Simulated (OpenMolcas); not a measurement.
# A workflow on N2H3 (hydrazinyl radical)

We compute a single-point energy (ROHF/STO-3G), then a single-point energy (CASSCF(3,3)/STO-3G), then a single-point energy (CASPT2(3,3)/STO-3G), then a single-point energy (SC-NEVPT2(3,3)/STO-3G), then the energy (MRCI(3,3)/STO-3G) of N2H3 (hydrazinyl radical). 

Program for the calculation: OpenMolcas 26.06.

**1. Starting point**

The species is N2H3 (5 atoms), meant as a doublet with charge 0. As SMILES, `[NH]N`. Geometry: relaxed at PBE0-D4/def2-TZVP. This is one conformer, not always the lowest.

Bond lengths: N1–N2 1.338 Å, N1–H3 1.021 Å, N2–H4 1.008 Å, N2–H5 1.012 Å. Angles: N1–N2–H4 113.9°, N1–N2–H5 120.9°, N2–N1–H3 106.1°, H4–N2–H5 114.6°.

**2. A single-point energy at ROHF/STO-3G (run 1)**

Contents of geom.xyz:

```xyz
5

N     -0.187600    -0.818050     0.454040
N     -0.128660     0.235610    -0.368450
H      0.759840    -0.951450     0.811270
H     -1.030950     0.592300    -0.640030
H      0.587360     0.941580    -0.256830
```

Contents of step1.inp:

```
&gateway
baslib=$CurrDir
coord=geom.xyz
basis=STO-3G
group=NoSym
&seward
&scf
uhf
spin=2
scramble=0.25
prorbitals=1 1
&rasscf
fileorb=$Project.UnaOrb
spin=2
nactel=1 0 0
inactive=8
ras2=1
outorbitals=Canonical
orblisting=Nothing
```

The basis set STO-3G is read from a file made from the Basis Set Exchange's data (not shown).

Run with:

```console
export MOLCAS_MEM=1860
pymolcas step1.inp > step1.log
```

What it wrote:

```text
--- Start Module: gateway ---
[...]
--- Stop Module: gateway /rc=_RC_ALL_IS_WELL_ ---
[...]
      Basis functions           13
[...]
--- Start Module: scf ---
[...]
       Convergence after  15 Iterations
[...]
::    Total SCF energy                               -109.1444748673
[...]
      Total spin, S                                     0.5026243485
[...]
--- Stop Module: scf /rc=_RC_ALL_IS_WELL_ ---
--- Start Module: rasscf ---
[...]
      Number of active orbitals                  1
[...]
      Spin quantum number                      0.5
[...]
      Active orbitals                            1
[...]
      Number of CSFs                             1
[...]
      Number of root(s) required                 1
[...]
      Convergence after  7 iterations
[...]
      printout of CI-coefficients larger than  0.05 for root  1
      energy=    -109.142507
      conf/sym  1     Coeff  Weight
             1  u   1.00000 1.00000
      Natural orbitals and occupation numbers for root  1
      sym 1:   1.000000
      ************************************************************************************************************************
      *                                                    Final results                                                     *
[...]
::    RASSCF root number  1 Total energy:   -109.14250669
[...]
      Total electronic charge=   17.000000
      Total            charge=   -0.000000
[...]
      Dipole Moment (debye):
      Origin of the operator (angstrom)=   -0.1325   -0.2439    0.0358
                   X=  1.0496E+00               Y=  1.8931E+00               Z=  1.0235E-01           Total=  2.1670E+00
      Quadrupole Moment (debye*angstrom):
[...]
--- Stop Module: rasscf /rc=_RC_ALL_IS_WELL_ ---
[...]
```

Wall time 2.4 s (1 thread of Arm Neoverse V1, shared host); peak memory 0.37 GiB.

**3. The energy at CASSCF(3,3)/STO-3G (run 2)**

geom.xyz is that of step 2.

Contents of step2.inp:

```
* H3N2 CASSCF

&GATEWAY
 BasLib=$CurrDir
 Coord=geom.xyz
 Basis=STO-3G
 Group=NoSym

&SEWARD

&RASSCF
 FileOrb=$CurrDir/step1.RasOrb
 Spin=2
 Nactel=3 0 0
 Inactive=7
 Ras2=3
 OrbListing=Nothing
```

The basis set STO-3G is read from a file made from the Basis Set Exchange's data (not shown).

Run with:

```console
export MOLCAS_MEM=1860
pymolcas step2.inp > step2.log
```

What it wrote:

```text
--- Start Module: gateway ---
[...]
--- Stop Module: gateway /rc=_RC_ALL_IS_WELL_ ---
--- Start Module: seward ---
[...]
      Basis functions           13
--- Stop Module: seward /rc=_RC_ALL_IS_WELL_ ---
--- Start Module: rasscf ---
[...]
      Number of active orbitals                  3
[...]
      Spin quantum number                      0.5
[...]
      Active orbitals                            3
[...]
      Number of CSFs                             8
[...]
      Number of root(s) required                 1
[...]
      Convergence after 20 iterations
[...]
      printout of CI-coefficients larger than  0.05 for root  1
      energy=    -109.158433
      conf/sym  111     Coeff  Weight
             1  2u0   0.99552 0.99107
             8  0u2   0.08900 0.00792
      Natural orbitals and occupation numbers for root  1
      sym 1:   1.982965   1.000154   0.016880
      ************************************************************************************************************************
      *                                                    Final results                                                     *
[...]
::    RASSCF root number  1 Total energy:   -109.15843347
[...]
      Total electronic charge=   17.000000
      Total            charge=   -0.000000
[...]
      Dipole Moment (debye):
      Origin of the operator (angstrom)=   -0.1325   -0.2439    0.0358
                   X=  1.0427E+00               Y=  1.9025E+00               Z=  1.0553E-01           Total=  2.1720E+00
      Quadrupole Moment (debye*angstrom):
[...]
--- Stop Module: rasscf /rc=_RC_ALL_IS_WELL_ ---
[...]
```

It took 2 s on 1 thread of Arm Neoverse V1, shared host; peak memory 0.37 GiB.

**4. A single-point energy at CASPT2(3,3)/STO-3G (run 3)**

geom.xyz is that of step 3.

Contents of step3.inp:

```
&GATEWAY
  BASLIB = $CurrDir
  COORD = geom.xyz
  BASIS = STO-3G
  GROUP = NoSym

&SEWARD

&RASSCF
  FILEORB = $CurrDir/step2.RasOrb
  SPIN = 2
  NACTEL = 3 0 0
  INACTIVE = 7
  RAS2 = 3
  ORBLISTING = Nothing

&CASPT2
  IMAGINARY = 0.1
  FROZEN = 2
```

The basis set STO-3G is read from a file made from the Basis Set Exchange's data (not shown).

Run with:

```console
export MOLCAS_MEM=1860
pymolcas step3.inp > step3.log
```

What it wrote:

```text
--- Start Module: gateway ---
[...]
--- Stop Module: gateway /rc=_RC_ALL_IS_WELL_ ---
[...]
      Basis functions           13
[...]
--- Start Module: rasscf ---
[...]
      Number of active orbitals                  3
[...]
      Spin quantum number                      0.5
[...]
      Active orbitals                            3
[...]
      Number of CSFs                             8
[...]
      Number of root(s) required                 1
[...]
      Convergence after  4 iterations
[...]
      printout of CI-coefficients larger than  0.05 for root  1
      energy=    -109.158433
      conf/sym  111     Coeff  Weight
             1  2u0   0.99552 0.99107
             8  0u2   0.08900 0.00792
      Natural orbitals and occupation numbers for root  1
      sym 1:   1.982965   1.000154   0.016880
      ************************************************************************************************************************
      *                                                    Final results                                                     *
[...]
::    RASSCF root number  1 Total energy:   -109.15843347
[...]
      Total electronic charge=   17.000000
      Total            charge=   -0.000000
[...]
      Dipole Moment (debye):
      Origin of the operator (angstrom)=   -0.1325   -0.2439    0.0358
                   X=  1.0427E+00               Y=  1.9025E+00               Z=  1.0552E-01           Total=  2.1720E+00
      Quadrupole Moment (debye*angstrom):
[...]
--- Stop Module: rasscf /rc=_RC_ALL_IS_WELL_ ---
--- Start Module: caspt2 ---
[...]
 ###    WARNING: User changed nr of frozen orbitals.                         ###
 ###############################################################################
[...]
      E2 (Variational):          -0.0651495513
      Total energy:            -109.2235830184
[...]
      Reference weight:           0.97486
[...]
::    CASPT2 Root  1     Total energy:   -109.22358302
[...]
--- Stop Module: caspt2 /rc=_RC_ALL_IS_WELL_ ---
[...]
```

It took 1.8 s on 1 thread of Arm Neoverse V1, shared host; peak memory 0.37 GiB.

**5. A single-point energy at SC-NEVPT2(3,3)/STO-3G (run 4)**

geom.xyz is that of step 4.

Contents of step4.inp:

```
>>> EXPORT MOLCAS_PRINT=2

&gateway
  baslib = $CurrDir
  coord = geom.xyz
  basis = STO-3G
  group = NoSym

&seward

&rasscf
  fileorb = $CurrDir/step2.RasOrb
  spin = 2
  nactel = 3 0 0
  inactive = 7
  ras2 = 3
  orblisting = Nothing

&caspt2
  sc-nevpt2
  frozen = 2
```

The basis set STO-3G is read from a file made from the Basis Set Exchange's data (not shown).

Run with:

```console
export MOLCAS_MEM=1860
pymolcas step4.inp > step4.log
```

What it wrote:

```text
--- Start Module: gateway ---
[...]
--- Stop Module: gateway /rc=_RC_ALL_IS_WELL_ ---
[...]
      Basis functions           13
[...]
--- Start Module: rasscf ---
[...]
      Number of active orbitals                  3
[...]
      Spin quantum number                      0.5
[...]
      Active orbitals                            3
[...]
      Number of CSFs                             8
[...]
      Number of root(s) required                 1
[...]
      Convergence after  4 iterations
[...]
      printout of CI-coefficients larger than  0.05 for root  1
      energy=    -109.158433
      conf/sym  111     Coeff  Weight
             1  2u0   0.99552 0.99107
             8  0u2   0.08900 0.00792
      Natural orbitals and occupation numbers for root  1
      sym 1:   1.982965   1.000154   0.016880
      ************************************************************************************************************************
      *                                                    Final results                                                     *
[...]
::    RASSCF root number  1 Total energy:   -109.15843347
[...]
      Total electronic charge=   17.000000
      Total            charge=   -0.000000
[...]
      Dipole Moment (debye):
      Origin of the operator (angstrom)=   -0.1325   -0.2439    0.0358
                   X=  1.0427E+00               Y=  1.9025E+00               Z=  1.0552E-01           Total=  2.1720E+00
      Quadrupole Moment (debye*angstrom):
[...]
--- Stop Module: rasscf /rc=_RC_ALL_IS_WELL_ ---
--- Start Module: caspt2 ---
[...]
 ###    WARNING: User changed nr of frozen orbitals.                         ###
 ###############################################################################
[...]
      E2 (Variational):          -0.0658402441
[...]
      E2 (Variational):          -0.0653964377
      Total energy:            -109.2238299048
[...]
      Reference weight:           0.97470
[...]
::    SC-NEVPT2 Root  1     Total energy:   -109.22382990
[...]
--- Stop Module: caspt2 /rc=_RC_ALL_IS_WELL_ ---
[...]
```

It took 1.8 s on 1 thread of Arm Neoverse V1, shared host; peak memory 0.37 GiB.

**6. The energy at MRCI(3,3)/STO-3G (run 5)**

geom.xyz is that of step 5.

Contents of step5.input:

```
* H3N2 MRCI
>>> EXPORT MOLCAS_PRINT=2

&GATEWAY
 BasLib
 $CurrDir
 Coord
 geom.xyz
 Basis
 STO-3G
 Group
 NoSym

&SEWARD

&RASSCF
 FileOrb
 $CurrDir/step2.RasOrb
 Spin
 2
 Nactel
 3 0 0
 Inactive
 7
 Ras2
 3
 OrbListing
 Nothing

&MOTRA
 LumOrb
 Frozen
 2

&GUGA
 Electrons
 13
 Spin
 2
 Inactive
 5
 Active
 3
 CIAll
 1

&MRCI
 SDCI
```

The basis set STO-3G is read from a file made from the Basis Set Exchange's data (not shown).

Run with:

```console
export MOLCAS_MEM=1860
pymolcas step5.input > step5.log
```

What it wrote:

```text
--- Start Module: gateway ---
[...]
--- Stop Module: gateway /rc=_RC_ALL_IS_WELL_ ---
[...]
      Basis functions           13
[...]
      Number of active orbitals                  3
[...]
      Spin quantum number                      0.5
[...]
      Active orbitals                            3
[...]
      Number of CSFs                             8
[...]
      Number of root(s) required                 1
[...]
      Convergence after  4 iterations
[...]
      printout of CI-coefficients larger than  0.05 for root  1
      energy=    -109.158433
      conf/sym  111     Coeff  Weight
             1  2u0   0.99552 0.99107
             8  0u2   0.08900 0.00792
      Natural orbitals and occupation numbers for root  1
      sym 1:   1.982965   1.000154   0.016880
      ************************************************************************************************************************
      *                                                    Final results                                                     *
[...]
::    RASSCF root number  1 Total energy:   -109.15843347
[...]
      Dipole Moment (debye):
      Origin of the operator (angstrom)=   -0.1325   -0.2439    0.0358
                   X=  1.0427E+00               Y=  1.9025E+00               Z=  1.0552E-01           Total=  2.1720E+00
      Quadrupole Moment (debye*angstrom):
[...]
      *** WARNING: Default frozen orbitals is overwritten by user input.
      *** Default values:   2
[...]
--- Start Module: guga ---
[...]
--- Stop Module: guga /rc=_RC_ALL_IS_WELL_ ---
--- Start Module: mrci ---
[...]
       (But an ACPF correction will be computed)
       USE THE DEFAULT ACPF G-VALUE GFAC=  0.15384615384615385
[...]
                      CI ENERGY:  -109.24638261
[...]
                ACPF CORRECTION:    -0.00406428
[...]
      Total electronic charge=   17.000000
      Total            charge=   -0.000000
[...]
     ACPF CORRECTION:     -0.00406428
[...]
  CI State   1     Total energy:   -109.24638261     QDav:     -0.00484394     QACPF:     -0.00406428
[...]
--- Stop Module: mrci /rc=_RC_ALL_IS_WELL_ ---
[...]
```

Wall time 2.1 s (1 thread of Arm Neoverse V1, shared host); peak memory 0.37 GiB.

**7. Summary of results**

| quantity | value |
| --- | --- |
| run 1, ROHF/STO-3G: total energy | -109.14251 Eh |
| run 1, ROHF/STO-3G: dipole moment | 2.17 D |
| run 2, CASSCF(3,3)/STO-3G: total energy | -109.15843 Eh |
| run 2, CASSCF(3,3)/STO-3G: dipole moment (CASSCF density) | 2.17 D |
| run 3, CASPT2(3,3)/STO-3G: total energy | -109.22358 Eh |
| run 3, CASPT2(3,3)/STO-3G: dipole moment (CASSCF density) | 2.17 D |
| run 4, SC-NEVPT2(3,3)/STO-3G: total energy | -109.22383 Eh |
| run 4, SC-NEVPT2(3,3)/STO-3G: dipole moment (CASSCF density) | 2.17 D |
| run 5, MRCI(3,3)/STO-3G: total energy | -109.24638 Eh |
| run 5, MRCI(3,3)/STO-3G: dipole moment (CASSCF density) | 2.17 D |

Mulliken charges (run 1, ROHF/STO-3G) run from -0.35 on N2 to +0.20 on H4. Mulliken charges (run 2, CASSCF(3,3)/STO-3G) run from -0.35 on N2 to +0.20 on H4; they depend strongly on the basis. Mulliken charges (run 3, CASPT2(3,3)/STO-3G) of the CASSCF density run from -0.35 on N2 to +0.20 on H4. Mulliken charges (run 4, SC-NEVPT2(3,3)/STO-3G) of the CASSCF density run from -0.35 on N2 to +0.20 on H4.
